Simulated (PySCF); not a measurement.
Computed with ωB97X-D3(BJ)/def2-TZVP // PBE0-D3(BJ)/def2-TZVP run with PySCF. All species are isolated molecules in the gas phase. Excitations are Tamm–Dancoff values on a coarser integration grid. The basis has no diffuse functions, so Rydberg states are missing or too high.

Reference species (SMILES): `C(=CC)=C` (neutral, multiplicity 1).

```yaml
S1 excitation (TDA): 5.95 eV
S1 oscillator strength: 0.000
HOMO–LUMO gap: 12.11 eV
```

After one change: the S1 excitation (TDA) goes up by 0.22 eV; the S1 oscillator strength hardly moves; the HOMO–LUMO gap increases by 0.57 eV.

Q: Which change was made? The new species is one of these.
A) `C=C=CCC`
B) `C=C=CS`
C) `C=C=C[SiH3]`
D) `C=C=C`

A: D, `C=C=C`
